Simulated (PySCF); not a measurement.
These 3 structures share the formula C3H8S. Method used: PySCF, PBE0-D3(BJ)/def2-SVP geometry optimisation, gas phase. One conformer each; no zero-point energy, no entropy. No frequencies were run at this level. Point groups hold within 0.08 Å.

Question: Order them by energy at this level, lowest first, and give relative energies in kcal/mol.
A. `[CH3:1][CH:2]([CH3:3])[SH:4]` with C1–C2–S4–H -64°
B. `[CH3:1][CH2:2][CH2:3][SH:4]` with C1–C2–C3–S4 -177°, C2–C3–S4–H -64°
C. `[CH3:1][CH2:2][S:3][CH3:4]` with C1–C2–S3–C4 -70°

Answer: A (0.0), B (1.7), C (4.2).

As drawn, the lowest has an S–H bond, which the highest lacks. Neighbours under 2.5 kcal/mol apart (CC(C)S and CCCS) can change places with a better method, another conformer or zero-point energy.

```json
{"SMILES": "CC(C)S", "E (Eh)": "-516.83884", "E rel (kcal/mol)": "0.0", "dipole (D)": "1.63", "point group": "Cs", "A, B, C (MHz)": "7894, 4409, 3156"}
{"SMILES": "CCCS", "E (Eh)": "-516.83615", "E rel (kcal/mol)": "1.7", "dipole (D)": "1.68", "point group": "–", "A, B, C (MHz)": "24087, 2341, 2249"}
{"SMILES": "CCSC", "E (Eh)": "-516.83209", "E rel (kcal/mol)": "4.2", "dipole (D)": "1.59", "point group": "C1", "A, B, C (MHz)": "9708, 3891, 3184"}
```

Q: How do the relative energies change in single points at PBE/pcSseg-2 (no added dispersion term) on the same geometries?

A: 
| SMILES | PBE0-D3(BJ)/def2-SVP (kcal/mol) | PBE/pcSseg-2 (kcal/mol) | shift |
| --- | --- | --- | --- |
| CC(C)S | 0.0 | 0.0 | 0.0 |
| CCCS | 1.7 | 1.0 | -0.7 |
| CCSC | 4.2 | 1.6 | -2.6 |

Each column counts from its own lowest isomer. The order is unchanged; the largest shift is 2.6 kcal/mol.

Wall-clock times with 12 atoms in the input: PBE0-D3(BJ)/def2-SVP geometry optimisation (3 runs), 12 to 24 s each; PBE/pcSseg-2 NMR shielding (3 runs), 29 to 56 s each. They ran on one thread of various Arm Neoverse and Intel Xeon processors (where recorded). Each time covers all that its run computed. Some hosts were shared with other jobs.
